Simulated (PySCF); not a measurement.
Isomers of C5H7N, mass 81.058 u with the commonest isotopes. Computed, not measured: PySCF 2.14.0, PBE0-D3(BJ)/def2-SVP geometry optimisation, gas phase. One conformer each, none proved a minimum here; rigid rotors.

Question: Order these by radius of gyration √(Σ m r²/M), smallest first.
A. `[CH2:1]=[C:2]=[CH:3]/[CH:4]=[N:5]/[CH3:6]` with C2–C3–C4–N5 180°
B. `[CH2:1]=[N:2][C:3]1=[CH:4][CH2:5][CH2:6]1` with C1–N2–C3–C4 180°
C. `C[C@@H]1C[C@H]1C#N`
D. `Cn1cccc1`
E. `[CH3:1]/[N:2]=[CH:3]\[C:4]1=[CH:5][CH2:6]1` with N2–C3–C4–C5 -1°
F. `CC(C)=CC#N` (3-methyl-2-butenenitrile)
G. `[CH:1]#[C:2][C:3]1([NH2:4])[CH2:5][CH2:6]1` with C2–C3–N4–H 59° and -59°

Answer: D (1.561 Å), G (1.680 Å), B (1.702 Å), E (1.777 Å), C (1.843 Å), F (1.887 Å), A (2.176 Å).

Question: Order these by rotational constant C, largest first.
A. `CC(C)=CC#N` (3-methyl-2-butenenitrile)
B. `CN1C=CC=C1`
C. `[CH2:1]=[N:2][C:3]1=[CH:4][CH2:5][CH2:6]1` with C1–N2–C3–C4 180°
D. `C[C@@H]1C[C@H]1C#N`
E. `[CH2:1]=[C:2]=[CH:3]/[CH:4]=[N:5]/[CH3:6]` with C2–C3–C4–N5 180°
F. `C#C[C@@H]1N[C@@H]1C`
G. `[CH:1]#[C:2][C:3]1([NH2:4])[CH2:5][CH2:6]1` with C2–C3–N4–H 59° and -59°
H. `[CH3:1]/[N:2]=[CH:3]\[C:4]1=[CH:5][CH2:6]1` with N2–C3–C4–C5 -1°

Answer: B (2580 MHz), G (2434 MHz), F (2275 MHz), C (2182 MHz), H (1999 MHz), D (1932 MHz), A (1769 MHz), E (1328 MHz).

Question: Order these by rotational constant A, smallest first.
A. `CC(C)=CC#N` (3-methyl-2-butenenitrile)
B. `CN1C=CC=C1`
C. `[CH2:1]=[N:2][C:3]1=[CH:4][CH2:5][CH2:6]1` with C1–N2–C3–C4 180°
D. `C#C[C@@H]1N[C@@H]1C`
E. `[CH:1]#[C:2][C:3]1([NH2:4])[CH2:5][CH2:6]1` with C2–C3–N4–H 59° and -59°
F. `[CH2:1]=[C:2]=[CH:3]/[CH:4]=[N:5]/[CH3:6]` with C2–C3–C4–N5 180°
G. `[CH3:1]/[N:2]=[CH:3]\[C:4]1=[CH:5][CH2:6]1` with N2–C3–C4–C5 -1°
H. `C[C@H]1[C@H](C#N)C1`

Answer: E (5965 MHz), D (6389 MHz), A (8402 MHz), B (8726 MHz), G (9202 MHz), H (9481 MHz), C (10318 MHz), F (21684 MHz).

```csv
SMILES,point group,Ia (u·Å²),Ib (u·Å²),Ic (u·Å²),κ,μa (D),μb (D),μc (D)
Cn1cccc1,near Cs,57.92,141.26,195.88,-0.68,2.24,0.01,0.01
CC(C)=CC#N,Cs,60.15,231.75,285.62,-0.88,4.69,0.41,0.00
C=C=C/C=N/C,Cs,23.31,364.00,380.64,-0.99,0.71,1.36,0.00
C=NC1=CCC1,Cs,48.98,189.04,231.57,-0.88,0.39,1.56,0.00
C/N=C\C1=CC1,Cs,54.92,204.43,252.78,-0.87,1.25,1.49,0.01
C#C[C@@H]1N[C@@H]1C,C1,79.10,174.94,222.11,-0.70,0.09,1.56,0.02
C#CC1(N)CC1,Cs,84.72,165.13,207.59,-0.65,0.40,0.32,0.00
C[C@@H]1C[C@H]1C#N,C1,53.30,235.88,261.59,-0.94,4.26,0.76,0.66
```

Timing: 8 timed runs behind this (PBE0-D3(BJ)/def2-SVP geometry optimisation; inputs of 13 atoms) took 11 to 85 s of wall time each (median 22 s), on one thread of various Arm Neoverse processors (where recorded). Some hosts were shared with other jobs, which can slow a run.
